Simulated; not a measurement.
# Volume per atom (Å³) in related cells

A. Cu (fcc, Fm-3m)
B. CuAu (P4/mmm)
C. Au (fcc, Fm-3m)

Computed with an electronic-structure code (plane waves, PAW), its PAW set soft_1. Each column's cells are at rest at that level. No structure search was made; lower ones may exist.

```csv
cell,PBE,r2SCAN (own geometry)
A,11.95,11.46
B,15.00,14.54
C,17.97,17.54
```

With PBE the value is lowest for A and highest for C. With r2SCAN (own geometry) the value is lowest for A and highest for C.

The program is an electronic-structure code.
